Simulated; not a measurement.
The gradient vanishes at this geometry of triplet H₂O₂, in which the O–O bond of hydrogen peroxide has broken, leaving two OH radicals in contact.

```xyz
4

O     -0.8647     0.0084     0.4610
O      0.8647    -0.0085    -0.4610
H     -1.2547    -0.0307    -0.4390
H      1.2547     0.0308     0.4390
```
Charge 0, spin multiplicity 3.

Question: Is this stationary point a minimum or a saddle point for PBE/def2-TZVP, unrestricted as run? Give the evidence from the Hessian.

Answer: Minimum. Harmonic wavenumbers (cm⁻¹): 494, 578, 585, 696, 3626, 3639. At this level the state lies 38.6 kcal/mol above intact hydrogen peroxide, relaxed at multiplicity 1. At this point <S²> = 2.01.
